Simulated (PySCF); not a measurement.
Gas-phase reaction: 2 AlH(CH3)2 + 2 CH3CHO (ethanal) = 2 Al(CH3)2OH + C4H8 (cis-2-butene)

Method: PySCF energies plus ideal-gas RRHO corrections (1 bar). † marks an energy on the PBE0/def2-TZVP geometry and frequencies; other levels use their own. MP2 freezes the core. 6-31G* has spherical d functions here. All species are closed-shell singlets. AlH(CH3)2, Al(CH3)2OH: computed as isolated molecules; such fragments, hydroxides, amides, oligomers or adducts are transient or little studied in the gas. MP2 isn't extrapolated to the basis-set limit.

MP2/def2-SVP† gives ΔH°(298 K) = -388 kJ.

Q: What do M06-2X/def2-TZVP†, HF/6-31G*, PBE0/def2-TZVP give?

A: M06-2X/def2-TZVP†: -436 kJ; HF/6-31G*: -313 kJ; PBE0/def2-TZVP: -398 kJ. For scale, ΔH°(298 K) is -388 kJ at this level, -407 kJ at ωB97M-V/def2-TZVP†, and runs from -443 to -313 kJ over the 18 levels computed.
